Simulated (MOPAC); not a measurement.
# C6H10 (SMILES CC1CC=CC1): PM7-

Aim: the adiabatic ionisation energy of C6H10 at PM7-, from 2 runs. 

Program for the calculation: MOPAC 23.2.5.

4 further runs of the same task are left out: 1 that didn't finish, 3 set aside as unsound or not needed.

### 1 Starting point

The species is C6H10 (16 atoms), meant as a singlet with charge 0. SMILES: `CC1CC=CC1`. All atoms were displaced at random from a relaxed shape. The run starts from this shape.

Bond lengths: C1–C2 1.519 Å, C2–C3 1.525 Å, C3–C4 1.511 Å, C4–C5 1.303 Å, C2–C6 1.527 Å, C5–C6 1.492 Å, C1–H7 1.098 Å, C1–H8 1.103 Å, C1–H9 1.064 Å, C2–H10 1.123 Å, C3–H11 1.114 Å, C3–H12 1.079 Å, C4–H13 1.067 Å, C5–H14 1.085 Å, C6–H15 1.101 Å, C6–H16 1.107 Å. Some angles: C1–C2–C3 113.5°, C1–C2–C6 112.3°, C3–C2–C6 105.2°, C2–C3–C4 104.0°, C3–C4–C5 112.4°, C4–C5–C6 111.4°, C2–C6–C5 105.4°, C1–C2–H10 108.3°, C3–C2–H10 109.5°, C6–C2–H10 107.9°.

### 2 A geometry optimisation at PM7-

The input, mol.mop:

```
PM7- DISP MULLIK GNORM=0.05 PRECISE EF CYCLES=300 AUX(PRECISION=6) T=10M THREADS=1
cyclopentene, 4-methyl-, PM7-
CC1CC=CC1
C     -0.423889 1    -0.650427 1     1.724540 1
C      0.260728 1     0.152393 1     0.631979 1
C      0.968751 1    -0.712625 1    -0.404880 1
C      0.576468 1    -0.094231 1    -1.726472 1
C     -0.361246 1     0.800957 1    -1.596312 1
C     -0.724497 1     1.005783 1    -0.163274 1
H      0.308888 1    -1.269689 1     2.258039 1
H     -1.170367 1    -1.337634 1     1.292427 1
H     -0.897267 1    -0.013456 1     2.433407 1
H      1.003026 1     0.843030 1     1.114496 1
H      2.075643 1    -0.677709 1    -0.286938 1
H      0.664218 1    -1.746645 1    -0.348868 1
H      0.993146 1    -0.463614 1    -2.636432 1
H     -0.810848 1     1.350235 1    -2.417409 1
H     -1.768276 1     0.689837 1    -0.010543 1
H     -0.686725 1     2.078271 1     0.110157 1
```

The run is started by

```console
mopac mol.mop
```

mol.out:

```text
MOPAC v23.2.5
PM7- CALCULATION RESULTS
[...]
 *  GNORM      - EXIT WHEN GRADIENT NORM DROPS BELOW 0.050
[...]
           Empirical Formula: C6 H10  =    16 atoms
      MOLECULAR POINT GROUP   :   Cs
[...]
 CYCLE:     1 TIME:   0.000 TIME LEFT: 10.00M  GRAD.:   307.723 HEAT:  5.558734
[...]
 CYCLE:    61 TIME:   0.000 TIME LEFT: 10.00M  GRAD.:     0.040 HEAT: 0.1243684
[...]
     SCF FIELD WAS ACHIEVED
[...]
                              SUM =          0.12437 KCAL/MOL = FINAL HEAT OF FORMATION
          TOTAL ENERGY            =       -871.89638 EV
          ELECTRONIC ENERGY       =      -3930.63253 EV
          CORE-CORE REPULSION     =       3058.73615 EV
          COSMO AREA              =        131.28 SQUARE ANGSTROMS
          COSMO VOLUME            =        123.18 CUBIC ANGSTROMS
          GRADIENT NORM           =          0.03961          =       0.00990 PER ATOM
          IONIZATION POTENTIAL    =          9.481360 EV
          HOMO LUMO ENERGIES (EV) =         -9.481  1.265
          NO. OF FILLED LEVELS    =         17
          MOLECULAR WEIGHT        =         82.1450         POINT GROUP:  Cs
[...]
              NET ATOMIC CHARGES AND DIPOLE CONTRIBUTIONS
  ATOM NO.   TYPE          CHARGE      No. of ELECS.   s-Pop       p-Pop
    1          C          -0.459177        4.4592     1.05585     3.40332
    2          C          -0.067314        4.0673     1.06554     3.00177
    3          C          -0.290553        4.2906     1.06426     3.22629
    4          C          -0.161402        4.1614     1.09313     3.06827
    5          C          -0.161396        4.1614     1.09313     3.06826
    6          C          -0.290550        4.2906     1.06426     3.22629
    7          H           0.144138        0.8559     0.85586
    8          H           0.148766        0.8512     0.85123
    9          H           0.144146        0.8559     0.85585
   10          H           0.127139        0.8729     0.87286
   11          H           0.141659        0.8583     0.85834
   12          H           0.148039        0.8520     0.85196
[...]
 DIPOLE           X         Y         Z       TOTAL
 POINT-CHG.     0.000    -0.068     0.482     0.487
 HYBRID        -0.070    -0.078     0.061     0.121
 SUM           -0.070    -0.146     0.543     0.567
[...]
 * JOB ENDED NORMALLY *
[...]
```

Run time: 0.3 s. Hardware: 1 thread of Arm Neoverse N1, shared host.

The path in brief:

| step | energy from the first frame kept (eV) | largest force (eV/Å) |
| --- | --- | --- |
| 0 | 0.0000 | 9.4468 |
| 3 | -0.2152 | 0.4259 |
| 6 | -0.2277 | 0.3147 |
| 9 | -0.2324 | 0.0937 |
| 12 | -0.2327 | 0.0997 |
| 15 | -0.2330 | 0.0162 |
| 18 | -0.2331 | 0.0114 |
| 21 | -0.2333 | 0.0252 |
| 24 | -0.2341 | 0.0456 |
| 27 | -0.2350 | 0.0294 |
| 30 | -0.2352 | 0.0120 |
| 33 | -0.2354 | 0.0156 |
| 36 | -0.2356 | 0.0062 |
| 39 | -0.2356 | 0.0061 |
| 42 | -0.2356 | 0.0039 |
| 45 | -0.2356 | 0.0038 |
| 48 | -0.2356 | 0.0036 |
| 51 | -0.2356 | 0.0039 |
| 54 | -0.2356 | 0.0021 |
| 57 | -0.2357 | 0.0018 |
| 60 | -0.2357 | 0.0009 |

After the run. Bond lengths: C1–C2 1.525 Å, C2–C3 1.558 Å, C3–C4 1.502 Å, C4–C5 1.338 Å, C2–C6 1.558 Å, C5–C6 1.502 Å, C1–H7 1.096 Å, C1–H8 1.096 Å, C1–H9 1.096 Å, C2–H10 1.111 Å, C3–H11 1.102 Å, C3–H12 1.104 Å, C4–H13 1.074 Å, C5–H14 1.074 Å, C6–H15 1.104 Å, C6–H16 1.102 Å. Some angles: C1–C2–C3 111.8°, C1–C2–C6 111.9°, C3–C2–C6 105.4°, C2–C3–C4 104.9°, C3–C4–C5 112.3°, C4–C5–C6 112.3°, C2–C6–C5 104.9°, C1–C2–H10 109.3°, C3–C2–H10 109.2°, C6–C2–H10 109.2°.

### 3 The doublet cation: a geometry optimisation at PM7-

The input, job.mop:

```
PM7- CHARGE=1 DOUBLET DISP GNORM=0.05 CYCLES=300 THREADS=1 AUX(PRECISION=6)
C6H10

C     -0.449689 +1    -0.688222 +1     1.677860 +1
C      0.277102 +1     0.180145 +1     0.656147 +1
C      1.028794 +1    -0.678473 +1    -0.404227 +1
C      0.544533 +1    -0.164393 +1    -1.729797 +1
C     -0.394814 +1     0.779463 +1    -1.596026 +1
C     -0.710801 +1     1.069149 +1    -0.156520 +1
H      0.251045 +1    -1.321794 +1     2.233146 +1
H     -1.180741 +1    -1.348650 +1     1.196749 +1
H     -0.989557 +1    -0.076125 +1     2.409076 +1
H      1.007325 +1     0.832615 +1     1.181348 +1
H      2.121083 +1    -0.576162 +1    -0.299897 +1
H      0.806159 +1    -1.753313 +1    -0.290569 +1
H      0.950594 +1    -0.560729 +1    -2.641708 +1
H     -0.909051 +1     1.308001 +1    -2.376889 +1
H     -1.762197 +1     0.826851 +1     0.075083 +1
H     -0.579116 +1     2.136366 +1     0.084638 +1
```

The run is started by

```console
mopac job.mop
```

job.out:

```text
MOPAC v23.2.5
PM7- CALCULATION RESULTS
[...]
 *  GNORM      - EXIT WHEN GRADIENT NORM DROPS BELOW 0.050
[...]
           Empirical Formula: C6 H10  =    16 atoms
      MOLECULAR POINT GROUP   :   Cs
[...]
 CYCLE:     1 TIME:   0.008 TIME LEFT:  2.00D  GRAD.:   182.824 HEAT:  209.7895
[...]
 CYCLE:    44 TIME:   0.000 TIME LEFT:  2.00D  GRAD.:     0.045 HEAT:  202.6465
[...]
     SCF FIELD WAS ACHIEVED
[...]
                              SUM =        202.64647 KCAL/MOL = FINAL HEAT OF FORMATION
          TOTAL ENERGY            =       -863.11419 EV
          ELECTRONIC ENERGY       =      -3915.18287 EV
          CORE-CORE REPULSION     =       3052.06868 EV
          COSMO AREA              =        132.15 SQUARE ANGSTROMS
          COSMO VOLUME            =        123.73 CUBIC ANGSTROMS
          GRADIENT NORM           =          0.04505          =       0.01126 PER ATOM
          IONIZATION POTENTIAL    =         15.380270 EV
          ALPHA SOMO LUMO (EV)    =        -15.380 -6.090
          BETA  SOMO LUMO (EV)    =        -16.277 -8.023
          NO. OF ALPHA ELECTRONS  =         17
          NO. OF BETA  ELECTRONS  =         16
          MOLECULAR WEIGHT        =         82.1450         POINT GROUP:  Cs
[...]
              NET ATOMIC CHARGES AND DIPOLE CONTRIBUTIONS
  ATOM NO.   TYPE          CHARGE      No. of ELECS.   s-Pop       p-Pop
    1          C          -0.470009        4.4700     1.05507     3.41494
    2          C          -0.048450        4.0485     1.06868     2.97977
    3          C          -0.369672        4.3697     1.07298     3.29669
    4          C           0.107412        3.8926     1.16237     2.73022
    5          C           0.107405        3.8926     1.16237     2.73022
    6          C          -0.369656        4.3697     1.07298     3.29668
    7          H           0.178105        0.8219     0.82190
    8          H           0.161881        0.8381     0.83812
    9          H           0.178120        0.8219     0.82188
   10          H           0.171852        0.8281     0.82815
   11          H           0.235432        0.7646     0.76457
   12          H           0.243347        0.7567     0.75665
[...]
 DIPOLE           X         Y         Z       TOTAL
 POINT-CHG.     0.204     0.609    -2.867     2.938
 HYBRID        -0.048    -0.010    -0.270     0.274
 SUM            0.156     0.599    -3.137     3.197
[...]
                    (S**2)  =    0.752109
[...]
 * JOB ENDED NORMALLY *
[...]
```

Wall time 0.28 s (1 thread of Arm Neoverse N1, shared host).

Step by step:

| step | energy from the first frame kept (eV) | largest force (eV/Å) |
| --- | --- | --- |
| 0 | 0.0000 | 5.1750 |
| 2 | -0.2754 | 1.0680 |
| 4 | -0.2867 | 0.6068 |
| 6 | -0.3012 | 0.2960 |
| 8 | -0.3061 | 0.1766 |
| 10 | -0.3086 | 0.1360 |
| 12 | -0.3094 | 0.0326 |
| 14 | -0.3095 | 0.0206 |
| 16 | -0.3095 | 0.0083 |
| 18 | -0.3095 | 0.0062 |
| 20 | -0.3096 | 0.0076 |
| 22 | -0.3096 | 0.0055 |
| 24 | -0.3096 | 0.0041 |
| 26 | -0.3096 | 0.0041 |
| 28 | -0.3096 | 0.0028 |
| 30 | -0.3096 | 0.0037 |
| 32 | -0.3097 | 0.0032 |
| 34 | -0.3097 | 0.0085 |
| 36 | -0.3097 | 0.0070 |
| 38 | -0.3097 | 0.0022 |
| 40 | -0.3097 | 0.0019 |
| 42 | -0.3097 | 0.0009 |
| 43 | -0.3097 | 0.0007 |

After the run. Bond lengths: C1–C2 1.517 Å, C2–C3 1.554 Å, C3–C4 1.452 Å, C4–C5 1.420 Å, C2–C6 1.554 Å, C5–C6 1.452 Å, C1–H7 1.102 Å, C1–H8 1.097 Å, C1–H9 1.102 Å, C2–H10 1.120 Å, C3–H11 1.124 Å, C3–H12 1.128 Å, C4–H13 1.090 Å, C5–H14 1.090 Å, C6–H15 1.128 Å, C6–H16 1.124 Å. Some angles: C1–C2–C3 112.3°, C1–C2–C6 112.3°, C3–C2–C6 104.3°, C2–C3–C4 106.9°, C3–C4–C5 110.8°, C4–C5–C6 110.8°, C2–C6–C5 106.9°, C1–C2–H10 109.1°, C3–C2–H10 109.4°, C6–C2–H10 109.4°.

### 4 Outcome

Level: PM7-.

```
                                                               quantity           value
                                   run 1, PM7-: total energy at the end    -32.04160 Eh
                                             run 1, PM7-: dipole moment          0.57 D
                                               run 1, PM7-: HOMO energy        -9.48 eV
                                               run 1, PM7-: LUMO energy         1.26 eV
                                             run 1, PM7-: HOMO–LUMO gap        10.75 eV
                                         run 1, PM7-: heat of formation    0.1 kcal/mol
                                doublet cation: total energy at the end    -31.71886 Eh
                             doublet cation: HOMO energy (over α and β)       -15.38 eV
                             doublet cation: LUMO energy (over α and β)        -8.02 eV
                                      doublet cation: heat of formation  202.6 kcal/mol
                                                   doublet cation: ⟨S²⟩           0.752
adiabatic ionisation energy (to the doublet cation, no zero-point term)        8.782 eV
```

What this shows: The adiabatic ionisation energy (to the doublet cation, no zero-point term) is 8.78 eV (203 kcal/mol). The optimisation (run 1, PM7-) took 60 steps and changed the energy by -0.236 eV. The optimisation (doublet cation) took 43 steps and changed the energy by -0.310 eV.
